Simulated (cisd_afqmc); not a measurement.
Input (AFQMC/CISD/cc-pVDZ; cisd_afqmc is a phaseless AFQMC code with CISD trial states that reads the integrals written by the unnamed code):

Unnamed-code input:
```python
import cisd_afqmc

open("ham.yaml", "w").write("""\
crystal:
  periodic: [false, false, false]
  atoms:
    - {symbol: C, position_ang: [-0.00546747, -0.33997926, 0.73796614]}
    - {symbol: N, position_ang: [0.02394866, 0.91170237, -0.00302415]}
    - {symbol: C, position_ang: [-0.01251727, -0.34468226, -0.73569509]}
    - {symbol: H, position_ang: [-0.92089560, -0.54042670, 1.28685013]}
    - {symbol: H, position_ang: [-0.93314879, -0.54860094, -1.27450513]}
    - {symbol: H, position_ang: [0.90328269, -0.58837278, 1.27827651]}
    - {symbol: H, position_ang: [0.89102950, -0.59654702, -1.28307875]}
basis:
  gaussian:
    orbitals: cc-pVDZ
magnetization: {spin_polarized: true, initial_magnetization: 1}
correlation: {method: ccsd, electrons: outside_noble_gas, hamiltonian_folder: ham}
""")
rep = cisd_afqmc.dft("ham.yaml")
e_ccsd = rep["correlation"]["coupled_cluster"]["energy"]["hartree"]
out = cisd_afqmc.run("ham", e_ccsd, trial="CISD", walkers=100, populations=8, threads=8, dt=0.005, steps=40, early=24, settle=10, least=32,
    cut=5e-5, rank_cut=2e-4, target=0.0004, seconds=1500, seed=1, memory=17280, gpu=False)
```

Output:

```
orbitals 59, occupied [9, 8], factors 351 of 570, rank of the doubles 404 of 858
E(HF) = -132.439642
E(CCSD) on the cut factors = -132.882949, shift to the whole factors -0.000017
Energy of the trial state on the determinant = -132.882949
  tau behind 7.2 of longer steps, mean of the populations' last blocks
   2.0  -132.89672
   4.0  -132.89648
   6.0  -132.89874
   8.0  -132.89928
  10.0  -132.89892
  12.0  -132.89768
  14.0  -132.89880
  16.0  -132.89719
blocks 578 (0 outliers left out), error by blocks joined: 1: 0.00024, 2: 0.00029, 4: 0.00035, 8: 0.00039, 16: 0.00039
E(AFQMC/CISD) = -132.89822 +/- 0.00039
```
